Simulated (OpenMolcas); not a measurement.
# [AlH3]− (SMILES [AlH3-]): a chain of runs

Wanted: a series of 9 runs (ROHF/pcseg-0, CASSCF(7,7)/pcseg-0, CASPT2(7,7)/pcseg-0, CASPT2[IPEA 0](7,7)/pcseg-0, SC-NEVPT2(7,7)/pcseg-0, PC-NEVPT2(7,7)/pcseg-0, MC-PDFT[tPBE](7,7)/pcseg-0, MRCI(7,7)/pcseg-0, and more) of [AlH3]−. 

Program for the calculation: OpenMolcas 26.06.

## 1. The molecule

[AlH3]−: 4 atoms, total charge -1, spin state doublet. SMILES: `[AlH3-]`. The Al1–H4 distance was set to 2.106 Å, away from the relaxed value.

Bond lengths: Al1–H2 1.684 Å, Al1–H3 1.685 Å. Angles: H2–Al1–H3 101.1°.

## 2. The energy at ROHF/pcseg-0 (run 1)

coord.xyz reads:

```xyz
4

Al    -0.461136     0.700576    -0.142153
H      0.171844     0.999296     1.389547
H     -1.650186    -0.438634     0.215607
H      1.039250    -0.525560    -0.967690
```

step1.inp reads:

```
* AlH3 Hartree-Fock
>>> EXPORT MOLCAS_PRINT=2
&GATEWAY
BasLib
$CurrDir
Coord
coord.xyz
Basis
pcseg-0
Group
NoSym
&SEWARD
&SCF
UHF
Charge
-1
Spin
2
PrOrbitals
1 1
&RASSCF
FileOrb
$Project.UnaOrb
Spin
2
Nactel
1 0 0
Inactive
8
Ras2
1
OutOrbitals
Canonical
OrbListing
Nothing
```

The basis set pcseg-0 is read from a file made from the Basis Set Exchange's data (not shown).

Started as:

```
$ export MOLCAS_MEM=1860
$ pymolcas step1.inp > step1.log
```

The log of the run, shortened:

```text
--- Start Module: gateway ---
[...]
--- Stop Module: gateway /rc=_RC_ALL_IS_WELL_ ---
[...]
      Basis functions           19
[...]
--- Start Module: scf ---
[...]
       Convergence after  15 Iterations
[...]
::    Total SCF energy                               -243.2710999665
[...]
      Total spin, S                                     0.5005604499
[...]
--- Stop Module: scf /rc=_RC_ALL_IS_WELL_ ---
--- Start Module: rasscf ---
[...]
      Number of active orbitals                  1
[...]
      Spin quantum number                      0.5
[...]
      Active orbitals                            1
[...]
      Number of CSFs                             1
[...]
      Number of root(s) required                 1
[...]
      Convergence after  7 iterations
[...]
      printout of CI-coefficients larger than  0.05 for root  1
      energy=    -243.270860
      conf/sym  1     Coeff  Weight
             1  u   1.00000 1.00000
      Natural orbitals and occupation numbers for root  1
      sym 1:   1.000000
      ************************************************************************************************************************
      *                                                    Final results                                                     *
[...]
::    RASSCF root number  1 Total energy:   -243.27086044
[...]
      Total electronic charge=   17.000000
      Total            charge=   -1.000000
[...]
      Dipole Moment (debye):
      Origin of the operator (angstrom)=   -0.4294    0.6312   -0.1064
                   X= -1.9044E+00               Y=  2.9710E+00               Z= -6.7763E-01           Total=  3.5934E+00
      Center of Charge (angstrom)
[...]
--- Stop Module: rasscf /rc=_RC_ALL_IS_WELL_ ---
[...]
```

It took 1.4 s on 1 thread of Intel Xeon 6975P-C (Granite Rapids), shared host; peak memory 0.37 GiB.

## 3. The energy at CASSCF(7,7)/pcseg-0 (run 2)

coord.xyz is that of step 2.

step2.input reads:

```
&GATEWAY
 BasLib
 $CurrDir
 Coord
 coord.xyz
 Basis
 pcseg-0
 Group
 NoSym

&SEWARD

&RASSCF
 FileOrb
 $CurrDir/step1.RasOrb
 Spin
 2
 Nactel
 7 0 0
 Inactive
 5
 Ras2
 7
 OrbListing
 Nothing
```

The basis set pcseg-0 is read from a file made from the Basis Set Exchange's data (not shown).

Started as:

```
$ export MOLCAS_MEM=1860
$ pymolcas step2.input > step2.log
```

The log of the run, shortened:

```text
--- Start Module: gateway ---
[...]
--- Stop Module: gateway /rc=_RC_ALL_IS_WELL_ ---
--- Start Module: seward ---
[...]
      Basis functions           19
--- Stop Module: seward /rc=_RC_ALL_IS_WELL_ ---
--- Start Module: rasscf ---
[...]
      Number of active orbitals                  7
[...]
      Spin quantum number                      0.5
[...]
      Active orbitals                            7
[...]
      Number of CSFs                           784
[...]
      Number of root(s) required                 1
[...]
      Convergence after 15 iterations
[...]
      printout of CI-coefficients larger than  0.05 for root  1
      energy=    -243.319124
      conf/sym  1111111     Coeff  Weight
             1  222u000  -0.97471 0.95006
            17  2202u00  -0.05464 0.00299
            80  220u200  -0.12779 0.01633
           110  202u020  -0.06119 0.00374
           115  202u002  -0.05745 0.00330
           123  ud2u0ud  -0.06981 0.00487
      Natural orbitals and occupation numbers for root  1
      sym 1:   1.980675   1.969345   1.952180   1.003842   0.044788   0.023700   0.025470
      ************************************************************************************************************************
      *                                                    Final results                                                     *
[...]
::    RASSCF root number  1 Total energy:   -243.31912357
[...]
      Total electronic charge=   17.000000
      Total            charge=   -1.000000
[...]
      Dipole Moment (debye):
      Origin of the operator (angstrom)=   -0.4294    0.6312   -0.1064
                   X= -1.5235E+00               Y=  2.3813E+00               Z= -5.4716E-01           Total=  2.8794E+00
      Center of Charge (angstrom)
[...]
--- Stop Module: rasscf /rc=_RC_ALL_IS_WELL_ ---
[...]
```

It took 1.3 s on 1 thread of Intel Xeon 6975P-C (Granite Rapids), shared host; peak memory 0.37 GiB.

## 4. A single-point energy at CASPT2(7,7)/pcseg-0 (run 3)

coord.xyz is that of step 3.

step3.input reads:

```
* AlH3 CASPT2
&GATEWAY
BASLIB=$CurrDir
COORD=coord.xyz
BASIS=pcseg-0
GROUP=NoSym
&SEWARD
&RASSCF
FILEORB=$CurrDir/step2.RasOrb
SPIN=2
NACTEL=7 0 0
INACTIVE=5
RAS2=7
ORBLISTING=Nothing
&CASPT2
IPEA=0.25
IMAGINARY=0.1
FROZEN=5
```

The basis set pcseg-0 is read from a file made from the Basis Set Exchange's data (not shown).

Started as:

```
$ export MOLCAS_MEM=1860
$ pymolcas step3.input > step3.log
```

The log of the run, shortened:

```text
--- Start Module: gateway ---
[...]
--- Stop Module: gateway /rc=_RC_ALL_IS_WELL_ ---
[...]
      Basis functions           19
[...]
--- Start Module: rasscf ---
[...]
      Number of active orbitals                  7
[...]
      Spin quantum number                      0.5
[...]
      Active orbitals                            7
[...]
      Number of CSFs                           784
[...]
      Number of root(s) required                 1
[...]
      Convergence after  5 iterations
[...]
      printout of CI-coefficients larger than  0.05 for root  1
      energy=    -243.319124
      conf/sym  1111111     Coeff  Weight
             1  222u000   0.97471 0.95005
            17  2202u00   0.05465 0.00299
            80  220u200   0.12781 0.01633
           110  202u020   0.06119 0.00374
           115  202u002   0.05744 0.00330
           123  ud2u0ud   0.06981 0.00487
      Natural orbitals and occupation numbers for root  1
      sym 1:   1.980675   1.969344   1.952174   1.003842   0.044795   0.023701   0.025469
      ************************************************************************************************************************
      *                                                    Final results                                                     *
[...]
::    RASSCF root number  1 Total energy:   -243.31912357
[...]
      Total electronic charge=   17.000000
      Total            charge=   -1.000000
[...]
      Dipole Moment (debye):
      Origin of the operator (angstrom)=   -0.4294    0.6312   -0.1064
                   X= -1.5234E+00               Y=  2.3811E+00               Z= -5.4721E-01           Total=  2.8792E+00
      Center of Charge (angstrom)
[...]
--- Stop Module: rasscf /rc=_RC_ALL_IS_WELL_ ---
--- Start Module: caspt2 ---
[...]
 ###    WARNING: User changed nr of frozen orbitals.                         ###
 ###############################################################################
[...]
      E2 (Variational):          -0.0122814685
      Total energy:            -243.3314050409
[...]
      Reference weight:           0.99339
[...]
::    CASPT2 Root  1     Total energy:   -243.33140504
[...]
--- Stop Module: caspt2 /rc=_RC_ALL_IS_WELL_ ---
[...]
```

It took 1.2 s on 1 thread of Intel Xeon 6975P-C (Granite Rapids), shared host; peak memory 0.37 GiB.

Runs 4 to 8 aren't shown in full; the table further down has their settings and results.

## 5. The energy at MRACPF(7,7)/pcseg-0 (run 9)

coord.xyz is that of step 4.

step9.input reads:

```
&gateway
  baslib=$CurrDir
  coord=coord.xyz
  basis=pcseg-0
  group=NoSym

&seward

&rasscf
  fileorb=$CurrDir/step2.RasOrb
  spin=2
  nactel=7 0 0
  inactive=5
  ras2=7
  orblisting=Nothing

&motra
  lumorb
  frozen=5

&guga
  electrons=7
  spin=2
  inactive=0
  active=7
  ciall=1

&mrci
  acpf
```

The basis set pcseg-0 is read from a file made from the Basis Set Exchange's data (not shown).

Started as:

```
$ export MOLCAS_MEM=1860
$ pymolcas step9.input > step9.log
```

The log of the run, shortened:

```text
--- Start Module: gateway ---
[...]
--- Stop Module: gateway /rc=_RC_ALL_IS_WELL_ ---
[...]
      Basis functions           19
[...]
      Number of active orbitals                  7
[...]
      Spin quantum number                      0.5
[...]
      Active orbitals                            7
[...]
      Number of CSFs                           784
[...]
      Number of root(s) required                 1
[...]
      Convergence after  5 iterations
[...]
      printout of CI-coefficients larger than  0.05 for root  1
      energy=    -243.319124
      conf/sym  1111111     Coeff  Weight
             1  222u000   0.97471 0.95005
            17  2202u00   0.05465 0.00299
            80  220u200   0.12781 0.01633
           110  202u020   0.06119 0.00374
           115  202u002   0.05744 0.00330
           123  ud2u0ud   0.06981 0.00487
      Natural orbitals and occupation numbers for root  1
      sym 1:   1.980675   1.969344   1.952174   1.003842   0.044795   0.023701   0.025469
      ************************************************************************************************************************
      *                                                    Final results                                                     *
[...]
::    RASSCF root number  1 Total energy:   -243.31912357
[...]
      Dipole Moment (debye):
      Origin of the operator (angstrom)=   -0.4294    0.6312   -0.1064
                   X= -1.5234E+00               Y=  2.3811E+00               Z= -5.4721E-01           Total=  2.8792E+00
      Center of Charge (angstrom)
[...]
      *** WARNING: Default frozen orbitals is overwritten by user input.
      *** Default values:   2
[...]
--- Start Module: guga ---
[...]
--- Stop Module: guga /rc=_RC_ALL_IS_WELL_ ---
--- Start Module: mrci ---
[...]
       USE THE DEFAULT ACPF G-VALUE GFAC=  0.28571428571428570
[...]
      Total electronic charge=   17.000000
      Total            charge=   -1.000000
[...]
  ACPF State   1     Total energy:   -243.33584352
[...]
--- Stop Module: mrci /rc=_RC_ALL_IS_WELL_ ---
[...]
```

It took 4.2 s on 1 thread of Intel Xeon 6975P-C (Granite Rapids), shared host; peak memory 0.37 GiB.

## 6. The series

```csv
run,level,active rule,inactive,energy (Eh),wall time
1,ROHF/pcseg-0,–,–,-243.270860,1.4 s
2,"CASSCF(7,7)/pcseg-0",full valence,5,-243.319124,1.3 s
3,"CASPT2(7,7)/pcseg-0",full valence,5,-243.331405,1.2 s
4,"CASPT2[IPEA 0](7,7)/pcseg-0",full valence,5,-243.331910,1.2 s
5,"SC-NEVPT2(7,7)/pcseg-0",full valence,5,-243.330094,1.4 s
6,"PC-NEVPT2(7,7)/pcseg-0",full valence,5,-243.330264,1.4 s
7,"MC-PDFT[tPBE](7,7)/pcseg-0",full valence,5,-243.735682,1.4 s
8,"MRCI(7,7)/pcseg-0",full valence,5,-243.335690,4.2 s
9,"MRACPF(7,7)/pcseg-0",full valence,5,-243.335844,4.2 s
```

## 7. What came out

| quantity | value |
| --- | --- |
| run 9, MRACPF(7,7)/pcseg-0: total energy | -243.33584 Eh |

Below the ROHF energy at the same shape and in the same basis (pcseg-0): CASSCF(7,7) -48.3 mEh; CASPT2(7,7) -60.5 mEh; CASPT2[IPEA 0](7,7) -61.0 mEh; SC-NEVPT2(7,7) -59.2 mEh; PC-NEVPT2(7,7) -59.4 mEh; MRCI(7,7) -64.8 mEh. Active-space methods hold only the correlation inside their space unless a perturbation or CI step follows. All runs together took 18 s, the longest 4.2 s.
